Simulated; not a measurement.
The input, for the program:

```yaml
crystal:
  periodic: [false, false, false]
  atoms:
    - {symbol: Mg, position_ang: [0.000345, -0.000272, 0.003278]}
    - {symbol: H, position_ang: [1.878037, -0.000497, -0.001775]}
    - {symbol: H, position_ang: [-0.905566, 1.661794, -0.055288]}
    - {symbol: H, position_ang: [-0.980784, -1.654736, -0.021986]}
basis:
  gaussian: {orbitals: cc-pVDZ}
total_charge: 1
magnetization: {spin_polarized: false, initial_magnetization: 2}
correlation: {method: fic_mrcisd_q, electrons: outside_noble_gas, active_space: {window: {electrons: 4, orbitals: 4}, states: [{multiplicity: 3, weights: [1, 1]}], root: 2}}
```

```sh
$ dft run in.yaml --threads 1 --pin off --events-out ev --progress --plain --max-ram 2393MiB
```

Question: One thing in this input was set wrong on purpose, beside settings that are merely unusual. What is the gravest fault, and what does the program do?

Answer: Root beyond the states. How the run ends: refused.
```
Error: the active space averages no state 2, counted from zero
```

Run time: the run behind this (4 atoms in its input) lasted 0.03 s of wall time on one thread of Arm Neoverse V1. The host was shared with other jobs. The program was a development build.
